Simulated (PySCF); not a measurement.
# C2H3NO2 (SMILES [H]/N=C\OC=O) at 5 levels

Wanted: a comparison of 5 runs (HF/3-21G, HF/def2-SVP, TPSSh/3-21G, B3LYP/6-31G*, PBE0/def2-SVP) of C2H3NO2. The job is set up through a Python script.

The calculation is run with PySCF 2.14.0.

### Step 1. The molecule

C2H3NO2: 8 atoms, total charge 0, spin state singlet. SMILES: `[H]/N=C\OC=O`. Geometry: relaxed at GFN2-xTB. This is one conformer, not always the lowest.

Bond lengths: N1–C2 1.236 Å, C2–O3 1.391 Å, O3–C4 1.334 Å, C4–O5 1.192 Å, N1–H6 1.017 Å, C2–H7 1.085 Å, C4–H8 1.104 Å. Angles: N1–C2–O3 130.9°, C2–O3–C4 122.4°, O3–C4–O5 127.7°, N1–C2–H7 120.7°, O3–C2–H7 108.4°, C2–N1–H6 117.3°, O3–C4–H8 108.0°, O5–C4–H8 124.3°.

### Step 2. Energy and forces at HF/3-21G (run 1)

calc.py reads:

```python
# N=COC=O
from pyscf import gto, scf

molecule = gto.Mole()
molecule.atom = '''
N        0.158690       1.123340       1.223100
C        0.882580       0.610870       0.362260
O        0.604450      -0.339160      -0.615120
C       -0.607950      -0.873620      -0.767230
O       -1.592880      -0.638620      -0.137850
H       -0.813140       0.824820       1.253400
H        1.928300       0.889590       0.281250
H       -0.560040      -1.597210      -1.599810
'''
molecule.max_memory = 1860
molecule.basis = '3-21g'
molecule.spin = 0
molecule.verbose = 3
molecule.build()

mf = scf.RHF(molecule)
mf.conv_tol = 1e-10
mf.kernel()
if not mf.converged:
    mf = mf.newton().run(mf.mo_coeff, mf.mo_occ)

etot = mf.e_tot
print('Final energy', etot)
grad = mf.nuc_grad_method().kernel()
dip = mf.dip_moment()
pop, q = mf.mulliken_pop()
```

Launch:

```sh
$ OMP_NUM_THREADS=1 python calc.py
```

The log of the run:

```text
converged SCF energy = -280.055370856595
Final energy -280.05537085659535
--------------- RHF gradients ---------------
         x                y                z
0 N     0.0169495926     0.0055066118    -0.0003334602
1 C    -0.0368027192    -0.0203876651    -0.0090806515
2 O    -0.0006560570    -0.0057447054    -0.0064294054
3 C     0.0055604917     0.0368613456     0.0396384125
4 O     0.0070491454    -0.0072377717    -0.0109214223
5 H    -0.0059708299    -0.0030672007    -0.0010661655
6 H     0.0113063987     0.0056733471     0.0021437596
7 H     0.0025639777    -0.0116039617    -0.0139510672
----------------------------------------------
Dipole moment(X, Y, Z, Debye):  0.92670, -1.41683, -1.93915
 ** Mulliken pop  **
pop of  0 N 1s            1.98918
pop of  0 N 2s            0.39450
pop of  0 N 3s            1.39290
pop of  0 N 2px           0.60077
pop of  0 N 2py           0.58299
pop of  0 N 2pz           0.59418
pop of  0 N 3px           0.59775
pop of  0 N 3py           0.78053
pop of  0 N 3pz           0.72306
pop of  1 C 1s            1.98611
pop of  1 C 2s            0.42771
pop of  1 C 3s            0.63597
pop of  1 C 2px           0.61789
pop of  1 C 2py           0.43497
pop of  1 C 2pz           0.48497
pop of  1 C 3px           0.39411
pop of  1 C 3py           0.34563
pop of  1 C 3pz           0.25052
pop of  2 O 1s            1.98649
pop of  2 O 2s            0.41182
pop of  2 O 3s            1.50161
pop of  2 O 2px           0.68878
pop of  2 O 2py           0.70303
pop of  2 O 2pz           0.72710
pop of  2 O 3px           0.86233
pop of  2 O 3py           0.90096
pop of  2 O 3pz           0.93540
pop of  3 C 1s            1.98636
pop of  3 C 2s            0.44099
pop of  3 C 3s            0.58138
pop of  3 C 2px           0.54398
pop of  3 C 2py           0.45269
pop of  3 C 2pz           0.51337
pop of  3 C 3px           0.06106
pop of  3 C 3py           0.39475
pop of  3 C 3pz           0.36585
pop of  4 O 1s            1.98699
pop of  4 O 2s            0.42958
pop of  4 O 3s            1.54015
pop of  4 O 2px           0.70409
pop of  4 O 2py           0.69451
pop of  4 O 2pz           0.68644
pop of  4 O 3px           0.81235
pop of  4 O 3py           0.87676
pop of  4 O 3pz           0.83740
pop of  5 H 1s            0.44187
pop of  5 H 2s            0.21412
pop of  6 H 1s            0.48044
pop of  6 H 2s            0.24804
pop of  7 H 1s            0.47799
pop of  7 H 2s            0.27758
 ** Mulliken atomic charges  **
charge of    0N =     -0.65586
charge of    1C =      0.42214
charge of    2O =     -0.71751
charge of    3C =      0.65956
charge of    4O =     -0.56828
charge of    5H =      0.34401
charge of    6H =      0.27151
charge of    7H =      0.24444
```

Wall time 1.7 s (1 thread of Intel Xeon at 2.70GHz, shared host); peak memory 0.12 GiB.

### Step 3. Energy and gradient at HF/def2-SVP (run 2)

job.py reads:

```python
# N=COC=O
from pyscf import gto

mol = gto.M(
    atom=[
    ('N', (0.158690, 1.123340, 1.223100)),
    ('C', (0.882580, 0.610870, 0.362260)),
    ('O', (0.604450, -0.339160, -0.615120)),
    ('C', (-0.607950, -0.873620, -0.767230)),
    ('O', (-1.592880, -0.638620, -0.137850)),
    ('H', (-0.813140, 0.824820, 1.253400)),
    ('H', (1.928300, 0.889590, 0.281250)),
    ('H', (-0.560040, -1.597210, -1.599810)),
],
    verbose=3,
    max_memory=1860,
    spin=0,
    basis='def2-svp',
)

mf = mol.RHF()
mf.conv_tol = 1e-10
mf.kernel()
if not mf.converged:
    mf = mf.newton().run(mf.mo_coeff, mf.mo_occ)

energy = mf.e_tot
print(f'total energy: {energy:.8f} hartree')
grad = mf.nuc_grad_method().kernel()
mf.analyze()
```

Launch:

```sh
$ OMP_NUM_THREADS=1 python job.py
```

The log of the run:

```text
converged SCF energy = -281.422354217255
[... 14 lines left out ...]
MO #5   energy= -11.3617157895836  occ= 2
[... 7 lines left out ...]
MO #13  energy= -0.684157336335375 occ= 2
[... 7 lines left out ...]
MO #21  energy= 0.198539452720905  occ= 0
[... 7 lines left out ...]
MO #29  energy= 0.615370695028481  occ= 0
[... 7 lines left out ...]
MO #37  energy= 0.91133713227762   occ= 0
[... 7 lines left out ...]
MO #45  energy= 1.30797152399588   occ= 0
[... 7 lines left out ...]
MO #53  energy= 1.69910615533912   occ= 0
[... 7 lines left out ...]
MO #61  energy= 2.11123719851983   occ= 0
[... 7 lines left out ...]
MO #69  energy= 2.84797407309996   occ= 0
[... 7 lines left out ...]
MO #77  energy= 3.31565713548947   occ= 0
[... 7 lines left out ...]
MO #85  energy= 4.15217588779281   occ= 0
[... 9 lines left out ...]
Dipole moment(X, Y, Z, Debye):  1.22167, -1.36218, -1.98924
```

Run time: 6 s. Hardware: 1 thread of Intel Xeon at 2.70GHz, shared host; peak memory 0.17 GiB.

Runs 3 to 4 aren't shown in full; the table further down has their settings and results.

### Step 4. Energy and gradient at PBE0/def2-SVP (run 5)

run.py reads:

```python
import pyscf.grad
from pyscf import gto, dft

molecule = gto.M(
    atom='''
N      0.299881     2.122805     2.311324
C      1.667834     1.154377     0.684572
O      1.142245    -0.640920    -1.162408
C     -1.148859    -1.650903    -1.449855
O     -3.010107    -1.206817    -0.260499
H     -1.536612     1.558684     2.368583
H      3.643959     1.681081     0.531485
H     -1.058322    -3.018289    -3.023203
''',
    basis='def2-svp',
    unit='bohr',
    spin=0,
    max_memory=1860,
    verbose=4,
)

mf = dft.RKS(molecule)
mf.xc = 'pbe0'
mf.grids.level = 5
mf.conv_tol = 1e-10
mf.kernel()
if not mf.converged:
    mf = mf.newton().run(mf.mo_coeff, mf.mo_occ)

energy = mf.e_tot
print(f'total energy: {energy:.8f} hartree')
grad = mf.Gradients().kernel()
dip = mf.dip_moment()
pop, q = mf.mulliken_pop()
```

Launch:

```sh
$ OMP_NUM_THREADS=1 python run.py
```

The log of the run:

```text
PySCF version 2.14.0

[... 79 lines left out ...]
converged SCF energy = -282.672873568823
total energy: -282.67287357 hartree
[... 12 lines left out ...]
Dipole moment(X, Y, Z, Debye):  0.96039, -1.11282, -1.61065
[... 55 lines left out ...]
pop of  3 C 3dxz          0.02764
pop of  3 C 3dx2-y2       0.03335
pop of  4 O 1s            1.98910
pop of  4 O 2s            1.09649
pop of  4 O 3s            0.68948
pop of  4 O 2px           0.95393
pop of  4 O 2py           0.94164
pop of  4 O 2pz           0.93270
pop of  4 O 3px           0.48527
pop of  4 O 3py           0.59783
pop of  4 O 3pz           0.53904
pop of  4 O 3dxy          0.00439
pop of  4 O 3dyz          0.00153
pop of  4 O 3dz^2         0.00338
pop of  4 O 3dxz          0.00621
pop of  4 O 3dx2-y2       0.00429
pop of  5 H 1s            0.70170
pop of  5 H 2s            0.11033
pop of  5 H 2px           0.02625
pop of  5 H 2py           0.01175
pop of  5 H 2pz           0.01075
pop of  6 H 1s            0.75108
pop of  6 H 2s            0.16709
pop of  6 H 2px           0.01508
pop of  6 H 2py           0.00361
pop of  6 H 2pz           0.00210
pop of  7 H 1s            0.74918
pop of  7 H 2s            0.18221
pop of  7 H 2px           0.00125
pop of  7 H 2py           0.00831
pop of  7 H 2pz           0.01024
 ** Mulliken atomic charges  **
charge of    0N =     -0.14021
charge of    1C =      0.12776
charge of    2O =     -0.28208
charge of    3C =      0.29071
charge of    4O =     -0.24528
charge of    5H =      0.13923
charge of    6H =      0.06104
charge of    7H =      0.04881
```

Wall time 32 s (1 thread of Intel Xeon at 2.70GHz, shared host); peak memory 0.83 GiB.

### Step 5. All runs side by side

| run | level | integration grid | energy (Eh) | dipole moment (D) | HOMO energy (eV) | LUMO energy (eV) | wall time |
| --- | --- | --- | --- | --- | --- | --- | --- |
| 1 | HF/3-21G | – | -280.055371 | 2.57 | -11.60 | 3.79 | 1.7 s |
| 2 | HF/def2-SVP | – | -281.422354 | 2.70 | -11.96 | 3.56 | 6 s |
| 3 | TPSSh/3-21G | 5 | -281.622163 | 2.02 | -6.66 | -1.18 | 26 s |
| 4 | B3LYP/6-31G* (spherical functions) | 5 | -283.185544 | 2.23 | -7.48 | -0.97 | 31 s |
| 5 | PBE0/def2-SVP | 5 | -282.672874 | 2.18 | -7.87 | -0.92 | 32 s |

### Step 6. Outcome

| quantity | value |
| --- | --- |
| run 5: total energy | -282.67287 Eh |
| run 5: dipole moment | 2.18 D |
| run 5: HOMO energy | -7.87 eV |
| run 5: LUMO energy | -0.92 eV |
| run 5: HOMO–LUMO gap | 6.95 eV |
| run 5: largest force on an atom | 1.214 eV/Å |

**Reading.** The dipole moment (its size) runs from 2.02 D (TPSSh/3-21G) to 2.70 D (HF/def2-SVP). The two ends differ in method and basis. The HOMO–LUMO gap runs from 5.48 eV (TPSSh/3-21G) to 15.51 eV (HF/def2-SVP). Totals of different functionals can't be ranked against each other. All runs together took 96 s, the longest 32 s.
